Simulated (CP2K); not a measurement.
# BSiH5F− (SMILES [BH3-][SiH2]F) at PM6

What is the energy change on altering one bond length of BSiH5F− at PM6? 

The calculation is run with CP2K 2026.2.

## 1. Starting point

The species is BSiH5F− (8 atoms), meant as a singlet with charge -1. As SMILES, `[BH3-][SiH2]F`. Geometry: relaxed at GFN2-xTB.

Bond lengths: B1–Si2 1.959 Å, Si2–F3 1.676 Å, B1–H4 1.229 Å, B1–H5 1.225 Å, B1–H6 1.225 Å, Si2–H7 1.499 Å, Si2–H8 1.499 Å. Some angles: B1–Si2–F3 117.8°, B1–Si2–H7 122.1°, B1–Si2–H8 122.1°, F3–Si2–H7 95.2°, F3–Si2–H8 95.2°, Si2–B1–H4 109.4°, Si2–B1–H5 111.8°, Si2–B1–H6 111.9°, H7–Si2–H8 98.2°, H4–B1–H5 107.7°.

## 2. Energy and forces at PM6

qs.inp

```
&GLOBAL
 PROJECT qs
 RUN_TYPE ENERGY_FORCE
 PRINT_LEVEL MEDIUM
&END GLOBAL

&FORCE_EVAL
 METHOD QS
 &DFT
  CHARGE -1
  ! Quickstep
  &QS
   METHOD PM6
   EPS_DEFAULT 1.0E-10
   &SE
    &COULOMB
     CUTOFF [angstrom] 50
     RC_RANGE [angstrom] 0
    &END COULOMB
    &EXCHANGE
     CUTOFF [angstrom] 50
     RC_RANGE [angstrom] 0
    &END EXCHANGE
   &END SE
  &END QS
  ! no periodic images
  &POISSON
   PERIODIC NONE
   POISSON_SOLVER ANALYTIC
  &END POISSON
  ! self-consistent field
  &SCF
   SCF_GUESS ATOMIC
   EPS_SCF 1.0E-06
   MAX_SCF 100
   ADDED_MOS 2
   &DIAGONALIZATION
    ALGORITHM STANDARD
   &END DIAGONALIZATION
   &MIXING
    METHOD DIRECT_P_MIXING
    ALPHA 0.4
   &END MIXING
  &END SCF
  &PRINT
   &MOMENTS
    PERIODIC F
    REFERENCE COM
    MAX_MOMENT 1
   &END MOMENTS
   &MO ON
    ENERGIES T
    OCCUPATION_NUMBERS T
    NDIGITS 6
    &EACH
     QS_SCF 0
    &END EACH
    ADD_LAST NUMERIC
   &END MO
   &HIRSHFELD OFF
   &END HIRSHFELD
  &END PRINT
 &END DFT
 &SUBSYS
  &CELL
   ABC 20 19.7 19.3
   PERIODIC NONE
  &END CELL
  &COORD
   UNIT bohr
   B     -1.3998524     1.3655350    -0.7685894
   Si     0.9787270    -1.1171683     0.6043155
   F      4.0404234    -0.3163213     0.7351791
   H     -3.5503608     0.4889855    -0.7073056
   H     -0.9186715     1.8912757    -2.9702715
   H     -1.4054082     3.3277321     0.4583720
   H      0.8339361    -2.0155063     3.2860826
   H      1.4212063    -3.6245325    -0.6377826
  &END COORD
  &TOPOLOGY
   &CENTER_COORDINATES
   &END CENTER_COORDINATES
  &END TOPOLOGY
 &END SUBSYS
 &PRINT
  &FORCES ON
  &END FORCES
 &END PRINT
&END FORCE_EVAL
```

Command:

```
OMP_NUM_THREADS=1 cp2k.psmp -i qs.inp -o qs.out
```

Output (excerpt; [...] marks lines left out):

```text
CP2K| version string:                                       CP2K version 2026.2
[...]
 GLOBAL| Method name                                                        CP2K
[...]
 GLOBAL| Run type                                                   ENERGY_FORCE
[...]
                             - Atoms:                                          8
[...]
                             - Spherical basis functions:                     22
[...]
 Number of electrons:                                                         20
[...]
     1 P_Mix/Diag. 0.40E+00    0.0     0.81851258       -20.9559231984 -2.10E+01
[...]
    18 DIIS/Diag.  0.18E-06    0.0     0.00000025       -24.5933890810 -3.74E-12
  *** SCF run converged in    18 steps ***
  Core-core repulsion energy [eV]:                            726.39857989503764
  Core Hamiltonian energy [eV]:                             -1103.87271869493361
  Two-electron integral energy [eV]:                         -583.49202363597976
  Electronic energy [eV]:                                   -1395.61873051292355
  Total energy [eV]:                                         -669.22015061788591
  Atomic reference energy [eV]:                               665.05799862971014
  Heat of formation [kcal/mol]:                               -95.98151261155810
[...]
 SE_DIPOLE| Moment [Debye]         -2.49574273       2.58771409      -1.43140906
 SE_DIPOLE| Derivative [a.u.]       0.00000000       0.00000000       0.00000000
 ENERGY| Total FORCE_EVAL ( QS ) energy [hartree]            -24.593389081042684
 FORCES| Atomic forces [hartree/bohr]
 FORCES|   Atom     x               y               z               |f|
 FORCES|      1 -1.60287865E-02  1.37990663E-02 -8.13744901E-03   2.26617365E-02
 FORCES|      2  2.02096087E-02 -6.54212789E-03  5.67716337E-03   2.19876762E-02
 FORCES|      3 -9.93230704E-03  4.44978560E-03 -3.33970642E-03   1.13844172E-02
 FORCES|      4  1.88296780E-02  2.02101006E-03  1.84859430E-03   1.90278363E-02
 FORCES|      5 -1.14998967E-04 -6.38211430E-03  1.68054918E-02   1.79769064E-02
 FORCES|      6  3.24295073E-03 -1.63711190E-02 -6.84890794E-03   1.80398949E-02
 FORCES|      7 -8.30499659E-03  5.01915525E-03 -1.61041132E-03   9.83658032E-03
 FORCES|      8 -7.90114825E-03  4.00634406E-03 -4.39477480E-03   9.88903342E-03
 FORCES| Sum     5.27355937E-16  1.31838984E-16 -6.93889390E-18
 FORCES| Total atomic force                                       5.43630343E-16
[...]
```

Wall time 0.93 s (1 thread of Intel Xeon 6975P-C (Granite Rapids), shared host); peak memory 0.19 GiB.

## 3. The distorted shape at the same level

run.inp

```
&global
 project_name run
 run_type ENERGY_FORCE
 print_level MEDIUM
&end global
&force_eval
 method QS
 &dft
  charge -1
  &qs
   method PM6
   eps_default 1.0E-10
   &se
    &coulomb
     cutoff [angstrom] 50
     rc_range [angstrom] 0
    &end coulomb
    &exchange
     cutoff [angstrom] 50
     rc_range [angstrom] 0
    &end exchange
   &end se
  &end qs
  &poisson
   periodic NONE
   poisson_solver ANALYTIC
  &end poisson
  # self-consistent field
  &scf
   scf_guess ATOMIC
   eps_scf 1.0E-06
   max_scf 100
   added_mos 2
   &diagonalization
    algorithm STANDARD
   &end diagonalization
   &mixing
    method DIRECT_P_MIXING
    alpha 0.4
   &end mixing
  &end scf
  &print
   &moments
    periodic F
    reference COM
    max_moment 1
   &end moments
   &mo ON
    energies T
    occupation_numbers T
    ndigits 6
    &each
     qs_scf 0
    &end each
    add_last NUMERIC
   &end mo
   &hirshfeld OFF
   &end hirshfeld
  &end print
 &end dft
 &subsys
  &cell
   abc 20 19.6 19.3
   periodic NONE
  &end cell
  &coord
   UNIT bohr
   B     -1.4004080     1.5617169    -0.6459178
   Si     0.9781714    -0.9209864     0.7269871
   F      4.0398678    -0.1201393     0.8578506
   H     -3.5509163     0.6851674    -0.5846340
   H     -0.9192270     2.0874576    -2.8476000
   H     -1.4054082     3.3277321     0.4583720
   H      0.8333806    -1.8193244     3.4087541
   H      1.4206507    -3.4283506    -0.5151110
  &end coord
  &topology
   &center_coordinates
   &end center_coordinates
  &end topology
 &end subsys
 # extra output
 &print
  &forces ON
  &end forces
 &end print
&end force_eval
```

Command:

```
OMP_NUM_THREADS=1 cp2k.psmp -i run.inp -o run.out
```

Output (excerpt; [...] marks lines left out):

```text
CP2K| version string:                                       CP2K version 2026.2
[...]
 GLOBAL| Method name                                                        CP2K
[...]
 GLOBAL| Run type                                                   ENERGY_FORCE
[...]
                             - Atoms:                                          8
[...]
                             - Spherical basis functions:                     22
[...]
 Number of electrons:                                                         20
[...]
     1 P_Mix/Diag. 0.40E+00    0.0     0.81868131       -20.9129428282 -2.09E+01
[...]
    18 DIIS/Diag.  0.18E-06    0.0     0.00000024       -24.5892604362 -3.78E-12
  *** SCF run converged in    18 steps ***
  Core-core repulsion energy [eV]:                            730.08994862143300
  Core Hamiltonian energy [eV]:                             -1104.71345197142296
  Two-electron integral energy [eV]:                         -588.96860225729949
  Electronic energy [eV]:                                   -1399.19775310007276
  Total energy [eV]:                                         -669.10780447863965
  Atomic reference energy [eV]:                               665.05799862971014
  Heat of formation [kcal/mol]:                               -93.39074888847448
[...]
 ENERGY| Total FORCE_EVAL ( QS ) energy [hartree]            -24.589260436213788
 FORCES| Atomic forces [hartree/bohr]
 FORCES|   Atom     x               y               z               |f|
 FORCES|      1 -1.61637410E-02 -4.69913702E-02 -4.64747328E-02   6.80393723E-02
 FORCES|      2  2.10328245E-02 -8.69539097E-03  5.30083397E-03   2.33685338E-02
 FORCES|      3 -9.97983235E-03  4.51498182E-03 -3.34295163E-03   1.14523989E-02
 FORCES|      4  1.85267244E-02  9.93296334E-04  1.18620524E-03   1.85912140E-02
 FORCES|      5 -1.26890920E-04 -7.27112032E-03  1.59080794E-02   1.74914917E-02
 FORCES|      6  2.88426382E-03  4.83613870E-02  3.33279756E-02   5.88038833E-02
 FORCES|      7 -8.33888534E-03  5.10748578E-03 -1.58844707E-03   9.90689577E-03
 FORCES|      8 -7.83446310E-03  3.98073055E-03 -4.31696272E-03   9.79087304E-03
 FORCES| Sum     9.71445147E-17 -1.59594560E-16  8.32667268E-17
 FORCES| Total atomic force                                       2.04550307E-16
[...]
```

It took 0.93 s on 1 thread of Intel Xeon 6975P-C (Granite Rapids), shared host; peak memory 0.19 GiB.

## 4. Results

Level: PM6.

```
                                                         quantity           value
                                        first shape: total energy    -24.59339 Eh
                                         first shape: HOMO energy        -4.04 eV
                                         first shape: LUMO energy         4.63 eV
                                       first shape: HOMO–LUMO gap         8.66 eV
           first shape: heat of formation at this unrelaxed shape  -96.0 kcal/mol
                            first shape: largest force on an atom      1.165 eV/Å
                                    distorted shape: total energy    -24.58926 Eh
                                     distorted shape: HOMO energy        -4.07 eV
                                     distorted shape: LUMO energy         4.62 eV
                                   distorted shape: HOMO–LUMO gap         8.69 eV
       distorted shape: heat of formation at this unrelaxed shape  -93.4 kcal/mol
                        distorted shape: largest force on an atom      3.499 eV/Å
energy change with the B1–H6 bond shortened from 1.225 to 1.102 Å        0.112 eV
```

In words: With the B1–H6 bond shortened from 1.225 to 1.102 Å the energy rises by 0.11 eV (2.6 kcal/mol). The first shape isn't relaxed at this level, so the change isn't measured from a minimum. The largest force (first shape) is 1.17 eV/Å: the shape isn't a stationary point for this species at this level.
